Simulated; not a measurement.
C₂H₂Cl (SMILES [CH-]=CCl), charge -1, singlet, at the geometry of the source list (a gas-phase anion, which may not be bound at this level).

The input:
Input:
```yaml
crystal:
  periodic: [false, false, false]
  atoms:
    - {symbol: C, position_ang: [-0.30653300, -0.14551000, 0.00000000]}
    - {symbol: C, position_ang: [0.99669000, 0.12698100, 0.00000000]}
    - {symbol: Cl, position_ang: [-0.93808800, -1.75650600, 0.00000000]}
    - {symbol: H, position_ang: [-1.07763100, 0.61543700, 0.00000000]}
    - {symbol: H, position_ang: [1.32556300, 1.15959900, 0.00000000]}
basis:
  gaussian:
    orbitals: def2-TZVP
total_charge: -1
magnetization: {spin_polarized: false}
correlation: {method: ccsd}
```

The 7 core orbitals are frozen, so the correlation energies are those of the valence electrons only.

Task: What number of basis functions does CCSD/def2-TZVP run with an electronic-structure code give?

Result: 111

Task: Estimate the T1 diagnostic that CCSD/def2-TZVP returns for this input.

Result: 0.016

Task: What is the computed MP2 correlation energy (CCSD/def2-TZVP)?

Result: -0.5127 Eh

Task: Give the coupled-cluster correlation energy (without the perturbative part) at the level CCSD/def2-TZVP.

Result: -0.5429 Eh

A gas-phase anion may not be bound at this level; its values then depend on the basis.
